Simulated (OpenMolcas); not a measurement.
**A workflow on C5H8 (1,4-pentadiene)**

We compute a single-point energy (HF/ANO-RCC-MB), then the excited states (CASSCF(8,8)/ANO-RCC-VDZ), then the excited states (CASPT2(8,8)/ANO-RCC-VDZ) of C5H8 (1,4-pentadiene). 

The results are computed with OpenMolcas 26.06.

## (1) The system as given

The species is C5H8 (13 atoms), typed as a singlet with charge 0. As SMILES, `C=CCC=C`. The shape is that of a GFN2-xTB optimisation.

Bond lengths: C1–C2 1.319 Å, C2–C3 1.500 Å, C3–C4 1.499 Å, C4–C5 1.319 Å, C1–H6 1.078 Å, C1–H7 1.077 Å, C2–H8 1.082 Å, C3–H9 1.093 Å, C3–H10 1.093 Å, C4–H11 1.082 Å, C5–H12 1.078 Å, C5–H13 1.077 Å. Some angles: C1–C2–C3 124.6°, C2–C3–C4 110.1°, C3–C4–C5 124.5°, C1–C2–H8 120.5°, C3–C2–H8 114.9°, C2–C1–H6 121.7°, C2–C1–H7 122.1°, C2–C3–H9 109.5°, C2–C3–H10 109.5°, C4–C3–H9 109.6°.

## (2) The energy at HF/ANO-RCC-MB (DKH2) (run 1)

The input, step1.inp:

```
* C5H8 Hartree-Fock
>>> EXPORT MOLCAS_PRINT=2

&GATEWAY
 Coord
 13
 angstrom
 C       -0.906290       1.599370      -1.456390
 C        0.033190       0.869740      -0.885910
 C       -0.163690      -0.529690      -0.383450
 C        0.054360      -0.579240       1.099200
 C        1.008250      -1.271090       1.692140
 H       -1.901840       1.217590      -1.615080
 H       -0.721900       2.603810      -1.797240
 H        1.025800       1.273180      -0.733350
 H       -1.179730      -0.860330      -0.615570
 H        0.544730      -1.198740      -0.878890
 H       -0.630350       0.023410       1.681230
 H        1.703780      -1.874920       1.131590
 H        1.133690      -1.273090       2.761710
 Basis=ANO-RCC-MB
 Group=NoSym

&SEWARD

&SCF
 PrOrbitals=0
```

Run with:

```sh
$ export MOLCAS_MEM=1860
$ pymolcas step1.inp > step1.log
```

The program printed:

```text
--- Start Module: gateway ---

                                              &GATEWAY

                       available to each process: 1.9 GB of memory, 1 thread

++    Symmetry information:
      ---------------------

                    Character Table for C1

                             E
                    a        1  x, y, xy, Rz, z, xz, Ry, yz, Rx, I
--

++    Basis set information:
      ----------------------

      Basis set label: C.ANO-RCC...2S1P.

[... 179 lines left out ...]
      Nuclear repulsion energy =  156.63203414
[... 41 lines left out ...]
                                   SCF        iterations: Energy and convergence statistics
[... 18 lines left out ...]
 *                                             SCF/KS-DFT Program, Final results                                             *
[... 74 lines left out ...]
      Dipole Moment (debye):
[... 11 lines left out ...]
--- Stop Module: scf /rc=_RC_ALL_IS_WELL_ ---

.##################.
.# Happy landing! #.
.##################.

    Timing: Wall=4.08 User=3.52 System=0.55
```

Run time: 4.5 s. Hardware: 1 thread of Arm Neoverse V1, shared host; peak memory 0.38 GiB.

## (3) The vertical excitations at CASSCF(8,8)/ANO-RCC-VDZ (DKH2, 3 states averaged) (run 2)

The input, step2.input:

```
&GATEWAY
 Coord
 13
 angstrom
 C       -0.906290       1.599370      -1.456390
 C        0.033190       0.869740      -0.885910
 C       -0.163690      -0.529690      -0.383450
 C        0.054360      -0.579240       1.099200
 C        1.008250      -1.271090       1.692140
 H       -1.901840       1.217590      -1.615080
 H       -0.721900       2.603810      -1.797240
 H        1.025800       1.273180      -0.733350
 H       -1.179730      -0.860330      -0.615570
 H        0.544730      -1.198740      -0.878890
 H       -0.630350       0.023410       1.681230
 H        1.703780      -1.874920       1.131590
 H        1.133690      -1.273090       2.761710
 Basis
 ANO-RCC-MB
 Group
 NoSym

&SEWARD

&RASSCF
 FileOrb
 $CurrDir/step1.ScfOrb
 Spin
 1
 Nactel
 8 0 0
 Inactive
 15
 Ras2
 8
 CIRoot
 3 3 1
 OrbListing
 Nothing
>>> COPY $Project.RunFile RUNFIL1
>>> COPY $Project.RasOrb INPORB

&GATEWAY
 Coord
 13
 angstrom
 C       -0.906290       1.599370      -1.456390
 C        0.033190       0.869740      -0.885910
 C       -0.163690      -0.529690      -0.383450
 C        0.054360      -0.579240       1.099200
 C        1.008250      -1.271090       1.692140
 H       -1.901840       1.217590      -1.615080
 H       -0.721900       2.603810      -1.797240
 H        1.025800       1.273180      -0.733350
 H       -1.179730      -0.860330      -0.615570
 H        0.544730      -1.198740      -0.878890
 H       -0.630350       0.023410       1.681230
 H        1.703780      -1.874920       1.131590
 H        1.133690      -1.273090       2.761710
 Basis
 ANO-RCC-VDZ
 Group
 NoSym

&SEWARD
>>> COPY $Project.RunFile RUNFIL2

&EXPBAS

&RASSCF
 FileOrb
 $Project.ExpOrb
 Spin
 1
 Nactel
 8 0 0
 Inactive
 15
 Ras2
 8
 CIRoot
 3 3 1
 OrbListing
 Nothing
```

Run with:

```sh
$ export MOLCAS_MEM=1860
$ pymolcas step2.input > step2.log
```

The program printed:

```text
--- Start Module: gateway ---

                                              &GATEWAY

                       available to each process: 1.9 GB of memory, 1 thread

++    Symmetry information:
      ---------------------

                    Character Table for C1

                             E
                    a        1  x, y, xy, Rz, z, xz, Ry, yz, Rx, I
--

++    Basis set information:
      ----------------------

      Basis set label: C.ANO-RCC...2S1P.

[... 220 lines left out ...]
      weights                                0.333 0.333 0.333
[... 78 lines left out ...]
      Natural orbitals and occupation numbers for root  2
[... 239 lines left out ...]
      Dipole Moment (debye):
[... 381 lines left out ...]
      conf/sym  11111111     Coeff  Weight
[... 54 lines left out ...]
::    RASSCF root number  1 Total energy:   -194.07317398
[... 272 lines left out ...]
      Spin density orbitals for root   3 are written to the SPDORB.3 file
[... 1 line left out ...]
--- Stop Module: rasscf /rc=_RC_ALL_IS_WELL_ ---
           step2.RasOrb.3 step2.rasscf.h5 step2.SpdOrb.1 step2.SpdOrb.2 step2.SpdOrb.3 xmldump
--- Module rasscf spent 3 seconds ---

.##################.
.# Happy landing! #.
.##################.

    Timing: Wall=15.21 User=13.28 System=1.90
```

Wall time 16 s (1 thread of Arm Neoverse V1, shared host); peak memory 0.41 GiB.

The roots found:

| excited state | energy (eV) |
| --- | --- |
| 1 | 8.744 |
| 2 | 9.524 |

## (4) The vertical excitations at CASPT2(8,8)/ANO-RCC-VDZ (DKH2, ipea shift 0.25 Eh, pt2 variant MS, 3 states averaged) (run 3)

The input, step3.inp:

```
&GATEWAY
  Coord
  13
  angstrom
  C       -0.906290       1.599370      -1.456390
  C        0.033190       0.869740      -0.885910
  C       -0.163690      -0.529690      -0.383450
  C        0.054360      -0.579240       1.099200
  C        1.008250      -1.271090       1.692140
  H       -1.901840       1.217590      -1.615080
  H       -0.721900       2.603810      -1.797240
  H        1.025800       1.273180      -0.733350
  H       -1.179730      -0.860330      -0.615570
  H        0.544730      -1.198740      -0.878890
  H       -0.630350       0.023410       1.681230
  H        1.703780      -1.874920       1.131590
  H        1.133690      -1.273090       2.761710
  Basis=ANO-RCC-VDZ
  Group=NoSym

&SEWARD

&RASSCF
  FileOrb=$CurrDir/step2.RasOrb
  Spin=1
  Nactel=8 0 0
  Inactive=15
  Ras2=8
  CIRoot=3 3 1
  OrbListing=Nothing

&CASPT2
  Multistate=all
  Imaginary=0.2

&RASSI
  NrOfJobIphs=1 all
  IphNames
  JOBMIX
  EJob
```

Run with:

```sh
$ export MOLCAS_MEM=1860
$ pymolcas step3.inp > step3.log
```

The program printed:

```text
--- Start Module: gateway ---

                                              &GATEWAY

                       available to each process: 1.9 GB of memory, 1 thread

++    Symmetry information:
      ---------------------

                    Character Table for C1

                             E
                    a        1  x, y, xy, Rz, z, xz, Ry, yz, Rx, I
--

++    Basis set information:
      ----------------------

      Basis set label: C.ANO-RCC...3S2P.

[... 291 lines left out ...]
      conf/sym  11111111     Coeff  Weight
[... 161 lines left out ...]
      Dipole Moment (debye):
[... 254 lines left out ...]
      Reference weight:           0.87885
[... 162 lines left out ...]
::    MS-CASPT2 Root  1     Total energy:   -194.43587320
[... 194 lines left out ...]
 O_p : dipole oscillator strength in velocity gauge
[... 11 lines left out ...]
 Number of problematic transitions =                     3

--

 Electric-dipole - electric-octupole not included
 Electric-dipole - magnetic-quadrupole not included

      ****************************************************************************************************
      *                                    Special properties section                                    *
      ****************************************************************************************************

--- Stop Module: rassi /rc=_RC_ALL_IS_WELL_ ---

.##################.
.# Happy landing! #.
.##################.

    Timing: Wall=13.25 User=12.02 System=1.21
```

Wall time 14 s (1 thread of Arm Neoverse V1, shared host); peak memory 0.41 GiB.

The roots found:

```
excited state  energy (eV)  strength
            1        8.237    0.6266
            2        9.003    0.0008
```

## (5) Outcome

```
                                                                         quantity          value
                                               run 1, HF/ANO-RCC-MB: total energy  -193.77298 Eh
                                              run 1, HF/ANO-RCC-MB: dipole moment         0.07 D
                                                run 1, HF/ANO-RCC-MB: HOMO energy      -11.33 eV
                                                run 1, HF/ANO-RCC-MB: LUMO energy        4.48 eV
                                              run 1, HF/ANO-RCC-MB: HOMO–LUMO gap       15.81 eV
                  run 2, CASSCF(8,8)/ANO-RCC-VDZ: energy of the lowest of 3 roots  -194.07317 Eh
                   run 2, CASSCF(8,8)/ANO-RCC-VDZ: dipole moment (CASSCF density)         0.13 D
run 2, CASSCF(8,8)/ANO-RCC-VDZ: lowest excitation energy within this active space        8.74 eV
                  run 3, CASPT2(8,8)/ANO-RCC-VDZ: energy of the lowest of 3 roots  -194.43587 Eh
                   run 3, CASPT2(8,8)/ANO-RCC-VDZ: dipole moment (CASSCF density)         0.13 D
run 3, CASPT2(8,8)/ANO-RCC-VDZ: lowest excitation energy within this active space        8.24 eV
```

The brightest of the 2 transitions from the ground state lies at 8.24 eV (151 nm, f = 0.627).
